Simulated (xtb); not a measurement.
C₄H₅, charge +1, singlet, geometry from GFN2-xTB of the parent state (a state made from the parent by changing its charge); GFN0-xTB run with xtb.

Input for xtb:
```
$ xtb mol.xyz --gfn 0 --chrg 1 --uhf 0 --json

# file mol.xyz
9

C      0.03643608     1.13523166     0.30091216
C      0.06332066    -1.14075396     0.27440395
C      0.78434756     0.01305905    -0.32576129
C     -0.65722656    -0.00261496    -0.44203833
H     -0.05911017     1.19718400     1.38170604
H      0.07077611     2.09485536    -0.19578110
H     -0.03043843    -1.23009773     1.35343571
H      0.12017894    -2.08747192    -0.24449230
H     -1.46267287    -0.00400040    -1.13996730
```

It wrote (shortened):

```
   ID    Z sym.   atoms
    1    6 C      1-4
    2    1 H      5-9

           -------------------------------------------------
          |                Calculation Setup                |
           -------------------------------------------------

           -------------------------------------------------
          |                 G F N 0 - x T B                 |
           -------------------------------------------------

          ...................................................
          :                      SETUP                      :
          :.................................................:
          :  # basis functions                  26          :
          :  # atomic orbitals                  26          :
          :  # shells                           18          :
          :  # electrons                        20          :
          :  electronic temp.          300.0000000     K    :
          :  accuracy                    1.0000000          :
          :  -> integral cutoff          0.2500000E+02      :
          :  -> integral neglect         0.1000000E-07      :
          ...................................................

         :::::::::::::::::::::::::::::::::::::::::::::::::::::
         ::                     SUMMARY                     ::
         :::::::::::::::::::::::::::::::::::::::::::::::::::::
         :: total energy              -9.295943376575 Eh    ::
         :: gradient norm              0.112992289130 Eh/a0 ::
         :: HOMO-LUMO gap              1.250694731800 eV    ::
         ::.................................................::
         :: H0 energy                -10.853739837603 Eh    ::
         :: repulsion energy           0.184066335782 Eh    ::
         :: electrostat energy         1.375091039019 Eh    ::
         :: -> Gsolv                   0.000000000000 Eh    ::
         ::    -> Gsasa                0.000000000000 Eh    ::
         ::    -> Gshift               0.000000000000 Eh    ::
         :: dispersion energy         -0.001360913773 Eh    ::
         :: short-range corr.          0.000000000000 Eh    ::
         :: add. restraining           0.000000000000 Eh    ::
         :: total charge               1.000000000000 e     ::
         :::::::::::::::::::::::::::::::::::::::::::::::::::::

           -------------------------------------------------
          |                Property Printout                |
           -------------------------------------------------

    * Orbital Energies and Occupations

         #    Occupation            Energy/Eh            Energy/eV
      -------------------------------------------------------------
         1        2.0000           -0.6481212             -17.6363
         2        2.0000           -0.6130557             -16.6821
         3        2.0000           -0.5948503             -16.1867
         4        2.0000           -0.5833370             -15.8734
         5        2.0000           -0.5561237             -15.1329
         6        2.0000           -0.5387813             -14.6610
         7        2.0000           -0.5007748             -13.6268
         8        2.0000           -0.4980318             -13.5521
         9        2.0000           -0.4625027             -12.5853
        10        2.0000           -0.4312914             -11.7360 (HOMO)
        11                         -0.3853292             -10.4853 (LUMO)
        12                         -0.1659653              -4.5161
        13                         -0.1412091              -3.8425
        14                         -0.1394078              -3.7935
        15                         -0.1014376              -2.7603
        16                         -0.0974283              -2.6512
        17                         -0.0760130              -2.0684
        18                         -0.0493720              -1.3435
        19                          0.0587540               1.5988
        20                          0.0852461               2.3197
        21                          0.1446840               3.9371
       ...                                ...                  ...
        26                          0.4934807              13.4283
      -------------------------------------------------------------
                  HL-Gap            0.0459622 Eh            1.2507 eV
             Fermi-level            0.0000000 Eh            0.0000 eV

     #   Z          covCN         q      C6AA      α(0)
     1   6 C        3.873    -0.175    26.705     7.439
     2   6 C        3.873    -0.175    26.705     7.439
     3   6 C        2.935     0.183    25.394     8.238
     4   6 C        3.856     0.018    22.659     6.854
     5   1 H        0.925     0.225     0.979     1.547
     6   1 H        0.926     0.243     0.905     1.488
     7   1 H        0.925     0.225     0.979     1.547
     8   1 H        0.926     0.243     0.905     1.488
     9   1 H        0.927     0.212     1.040     1.595

 Mol. C6AA /au·bohr⁶  :        625.361376
 Mol. C8AA /au·bohr⁸  :      15672.327358
 Mol. α(0) /au        :         37.635023

Wiberg/Mayer (AO) data.
largest (>0.10) Wiberg bond orders for each atom

 ---------------------------------------------------------------------------
     #   Z sym  total        # sym  WBO       # sym  WBO       # sym  WBO
 ---------------------------------------------------------------------------
     1   6 C    3.965 --     3 C    1.109     6 H    0.977     5 H    0.972
                             4 C    0.830
     2   6 C    3.965 --     3 C    1.109     8 H    0.977     7 H    0.972
                             4 C    0.830
     3   6 C    3.546 --     4 C    1.301     1 C    1.109     2 C    1.109
     4   6 C    3.947 --     3 C    1.301     9 H    0.969     2 C    0.830
                             1 C    0.830
     5   1 H    0.984 --     1 C    0.972
     6   1 H    0.989 --     1 C    0.977
     7   1 H    0.984 --     2 C    0.972
     8   1 H    0.989 --     2 C    0.977
     9   1 H    0.983 --     4 C    0.969
 ---------------------------------------------------------------------------

Topologies differ in total number of bonds
Writing topology from bond orders to xtbtopo.mol

 dipole moment from electron density (au)
     X       Y       Z
   0.2587   0.0089  -0.5026  total (Debye):    1.437

           -------------------------------------------------
          | TOTAL ENERGY               -9.295943376575 Eh   |
          | GRADIENT NORM               0.112992289130 Eh/α |
          | HOMO-LUMO GAP               1.250694731800 eV   |
           -------------------------------------------------

normal termination of xtb
```
